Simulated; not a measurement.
# Nudged elastic band run: BH₃O

The input (input.yaml):

```yaml
crystal:
  periodic: [false, false, false]
  atoms:
    - { symbol: B, position_ang: [0.230581, -0.075434, 0.187924] }
    - { symbol: H, position_ang: [0.189521, -0.096375, 1.383153] }
    - { symbol: O, position_ang: [1.370426, -0.382782, -0.469397] }
    - { symbol: H, position_ang: [2.10902, -0.609485, 0.105451] }
    - { symbol: H, position_ang: [-0.712647, 0.212176, -0.480332] }
basis:
  gaussian: { orbitals: def2-TZVP }
hamiltonian:
  xc: b3lyp
neb:
  order_check: false
  images: 9
  f_tol: 0.03
  max_iterations: 60
  final_atoms:
    - { symbol: B, position_ang: [-0.46923165, 0.12502915, 0.10618629] }
    - { symbol: H, position_ang: [1.20003853, -0.38500436, 1.39230355] }
    - { symbol: O, position_ang: [1.02138113, -0.30965574, 0.44838618] }
    - { symbol: H, position_ang: [1.80803335, -0.5161234, -0.10990638] }
    - { symbol: H, position_ang: [-0.37332036, 0.13385436, -1.11017064] }
  initial_path:
    images:
      - { positions_ang: [[0.230581, -0.075434, 0.187924], [0.189521, -0.096375, 1.383153], [1.370426, -0.382782, -0.469397], [2.10902, -0.609485, 0.105451], [-0.712647, 0.212176, -0.480332]] }
      - { positions_ang: [[0.18567376, -0.05692452, 0.14975349], [0.28523623, -0.1007504, 1.348884], [1.41694402, -0.30700367, -0.33548777], [2.06918515, -0.67431401, 0.07479736], [-0.77013815, 0.1870926, -0.51114808]] }
      - { positions_ang: [[0.14076652, -0.03841505, 0.11158297], [0.38095145, -0.10512579, 1.314615], [1.46346204, -0.23122535, -0.20157854], [2.0293503, -0.73914302, 0.04414372], [-0.8276293, 0.16200921, -0.54196416]] }
      - { positions_ang: [[0.09585928, -0.01990557, 0.07341246], [0.47666668, -0.10950119, 1.28034601], [1.50998006, -0.15544702, -0.0676693], [1.98951544, -0.80397203, 0.01349008], [-0.88512046, 0.13692581, -0.57278024]] }
      - { positions_ang: [[0.05095204, -0.00139609, 0.03524195], [0.5723819, -0.11387658, 1.24607701], [1.55649808, -0.07966869, 0.06623993], [1.94968059, -0.86880104, -0.01716356], [-0.94261161, 0.11184242, -0.60359632]] }
      - { positions_ang: [[0.00604479, 0.01711338, -0.00292857], [0.66809713, -0.11825198, 1.21180801], [1.6030161, -0.00389037, 0.20014916], [1.90984574, -0.93363006, -0.0478172], [-1.00010276, 0.08675902, -0.6344124]] }
      - { positions_ang: [[-0.08901049, 0.03869654, 0.0188944], [0.77448541, -0.17160246, 1.24790712], [1.48668911, -0.06504344, 0.24979656], [1.88948326, -0.85012873, -0.06023504], [-0.87474628, 0.09617809, -0.72956405]] }
      - { positions_ang: [[-0.18406578, 0.06027969, 0.04071738], [0.88087369, -0.22495293, 1.28400623], [1.37036211, -0.12619652, 0.29944397], [1.86912078, -0.7666274, -0.07265287], [-0.7493898, 0.10559715, -0.8247157]] }
      - { positions_ang: [[-0.27912107, 0.08186284, 0.06254035], [0.98726197, -0.27830341, 1.32010534], [1.25403512, -0.18734959, 0.34909137], [1.8487583, -0.68312606, -0.08507071], [-0.62403332, 0.11501622, -0.91986735]] }
      - { positions_ang: [[-0.37417636, 0.103446, 0.08436332], [1.09365025, -0.33165389, 1.35620444], [1.13770812, -0.24850266, 0.39873878], [1.82839582, -0.59962473, -0.09748854], [-0.49867684, 0.12443529, -1.01501899]] }
      - { positions_ang: [[-0.46923165, 0.12502915, 0.10618629], [1.20003853, -0.38500436, 1.39230355], [1.02138113, -0.30965574, 0.44838618], [1.80803335, -0.5161234, -0.10990638], [-0.37332036, 0.13385436, -1.11017064]] }
```

Command:

```bash
$ dft run input.yaml --threads 2 --pin off --max-ram 3072MiB --backend cpu --events-out ev --progress --plain --runs-dir out
```

Output, in part (warnings, iteration lines, the closing report on the highest movable image, with atoms numbered from 0):

```
NEB end point (image 0): max|allowed force component| = 2.796e-2 eV/Å (the criterion of neb.relax_end_points is 1.000e-2)
NEB end point (image 10): max|allowed force component| = 9.757e-3 eV/Å (the criterion of neb.relax_end_points is 1.000e-2)
NEB iter   1: max|band force component| = 1.202e1 eV/Å  barrier→ = 6.2167 eV  barrier← = 1.4148 eV  Δτ_max = 0.2000 Å  (279 SCF iters)
NEB iter   2: max|band force component| = 3.102e0 eV/Å  barrier→ = 5.2039 eV  barrier← = 0.4019 eV  Δτ_max = 0.1934 Å  (293 SCF iters)
NEB iter   3: max|band force component| = 2.031e0 eV/Å  barrier→ = 5.0746 eV  barrier← = 0.2727 eV  Δτ_max = 0.1912 Å  (286 SCF iters)
NEB iter   4: max|band force component| = 1.676e0 eV/Å  barrier→ = 5.0673 eV  barrier← = 0.2654 eV  Δτ_max = 0.1855 Å  (264 SCF iters)
NEB iter   5: max|band force component| = 1.912e0 eV/Å  barrier→ = 5.1109 eV  barrier← = 0.3090 eV  Δτ_max = 0.0987 Å  (263 SCF iters)
NEB iter   6: max|band force component| = 1.374e0 eV/Å  barrier→ = 5.1302 eV  barrier← = 0.3283 eV  Δτ_max = 0.0997 Å  (259 SCF iters)
NEB iter   7: max|band force component| = 6.269e-1 eV/Å  barrier→ = 5.1266 eV  barrier← = 0.3247 eV  Δτ_max = 0.0547 Å  (255 SCF iters)
NEB iter   8: max|band force component| = 8.836e-1 eV/Å  barrier→ = 5.0986 eV  barrier← = 0.2967 eV  Δτ_max = 0.0280 Å  (261 SCF iters)
NEB iter   9: max|band force component| = 5.938e-1 eV/Å  barrier→ = 5.0829 eV  barrier← = 0.2810 eV  CI = image 8  Δτ_max = 0.0505 Å  (267 SCF iters)
NEB iter  10: max|band force component| = 2.871e-1 eV/Å  barrier→ = 5.1084 eV  barrier← = 0.3065 eV  CI = image 8  Δτ_max = 0.0318 Å  (264 SCF iters)
NEB iter  11: max|band force component| = 3.731e-1 eV/Å  barrier→ = 5.1074 eV  barrier← = 0.3055 eV  CI = image 8  Δτ_max = 0.0161 Å  (269 SCF iters)
NEB iter  12: max|band force component| = 3.535e-2 eV/Å  barrier→ = 5.1067 eV  barrier← = 0.3048 eV  CI = image 8  Δτ_max = 0.0100 Å  (270 SCF iters)
NEB iter  13: max|band force component| = 2.862e-2 eV/Å  barrier→ = 5.1064 eV  barrier← = 0.3045 eV  CI = image 8  Δτ_max = 0.0000 Å  (597 SCF iters)
Total energy: -2769.34908905 eV, -101.7717018905 hartree
Atom 0 at    -0.243886     0.135541     0.219379 Å, force    -0.010736    -0.001642    -0.011196 eV/Å
Atom 1 at     0.835595    -0.314475     1.279378 Å, force     0.003733    -0.002319    -0.011020 eV/Å
Atom 2 at     1.307414    -0.069267     0.358215 Å, force     0.014991    -0.008701    -0.010364 eV/Å
Atom 3 at     1.815756    -0.716599    -0.184032 Å, force    -0.008293     0.009334     0.019737 eV/Å
Atom 4 at    -0.527979     0.012900    -0.946140 Å, force     0.000304     0.003328     0.012842 eV/Å
Dipole moment:     0.627668    -0.377225    -0.281696 e Å
```

The forces met the threshold. The profile has 2 maxima (images 2, 8) with wells between them (image 4): this band takes more than one step, which may be the mechanism or a detour left from its start path. Neighbouring images differ by up to 2.2 eV, so the band resolves the path poorly. A vibrational analysis at the climbing image gives one clearly imaginary mode, 1250i cm⁻¹: a first-order saddle point. The orbitals stay closed-shell, which can raise the energy where a bond breaks towards radicals; this wasn't checked here.

Final band (atoms are numbered from 1 in the order of the input):

```tsv
image	path coordinate (Å)	energy (eV)	B1–H2 (Å)	H2–O3 (Å)
0	0.00	0.00	1.20	2.22
1	0.39	0.27	1.20	2.27
2	0.77	0.63	1.20	2.22
3	1.16	0.30	1.19	2.14
4	1.55	0.01	1.19	2.14
5	1.94	0.43	1.19	1.98
6	2.32	1.68	1.20	1.73
7	2.71	3.91	1.32	1.40
8	3.10	5.11	1.58	1.06
9	3.45	4.89	1.94	0.97
10	3.79	4.80	2.17	0.96
```

Run time: 68 s on 2 threads of Arm Neoverse V2 (shared host), peak memory 0.11 GiB.
